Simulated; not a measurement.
Input file:

```yaml
crystal:
  periodic: [false, false, false]
  atoms:
    - {symbol: Si, position_ang: [-0.018261, 0.000000, 0.580059]}
    - {symbol: B, position_ang: [0.127982, -0.000001, -1.510314]}
    - {symbol: H, position_ang: [0.661937, -1.230696, 1.055108]}
    - {symbol: H, position_ang: [0.661938, 1.230696, 1.055107]}
    - {symbol: H, position_ang: [-1.445963, 0.000001, 0.989065]}
    - {symbol: H, position_ang: [-0.370895, -1.096559, -1.531404]}
    - {symbol: H, position_ang: [-0.370894, 1.096559, -1.531405]}
basis:
  gaussian: {orbitals: "6-31G*"}
total_charge: 1
magnetization: {spin_polarized: false, initial_magnetization: 1}
correlation: {active_space: {window: {electrons: 3, orbitals: 3}, states: [{multiplicity: 2, weights: [1, 1, 1, 0.5]}], root: 1}}
accuracy: high
```

```sh
$ dft run in.yaml --threads 1 --pin off --events-out ev --progress --plain --max-ram 2393MiB
```

Q: Roughly how long does this take on 1 thread of Arm Neoverse V1, shared host, and how much host memory?

A: 1.5 s wall and 0.19 GiB.

```
1001 factors; integrals over basis functions are off by at most 3.7e-9 eV
mean field evaluation 1: about -8599.7311 eV, gradient 1.3e1 eV
mean field evaluation 2: about -8599.7780 eV, gradient 1.3e1 eV
mean field evaluation 4: about -8600.9113 eV, gradient 1.1e0 eV
mean field evaluation 8: about -8600.9252 eV, gradient 2.8e-1 eV
mean field evaluation 16: about -8600.9276 eV, gradient 2.8e-8 eV
mean field -8600.92756408 eV, -316.0782580620 hartree, gradient 2.8e-8 eV, S^2 0.750000; 0 other end points of the search recorded, 0 dependent functions left out
reference -8600.92756408 eV, -316.0782580620 hartree; 12, 11 occupied and 32, 33 virtual orbitals, 1001 factors
state -8600.58645800 eV, -316.0657226448 hartree
state -8598.66217683 eV, -315.9950066160 hartree
state -8596.86331191 eV, -315.9288995493 hartree
state -8594.96548151 eV, -315.8591555687 hartree
Total energy: -8598.66217683 eV, -315.9950066160 hartree
```

Before any correction even the lowest state lies above the reference determinant, by 0.34 eV, so the averaged orbitals or the space serve it badly.
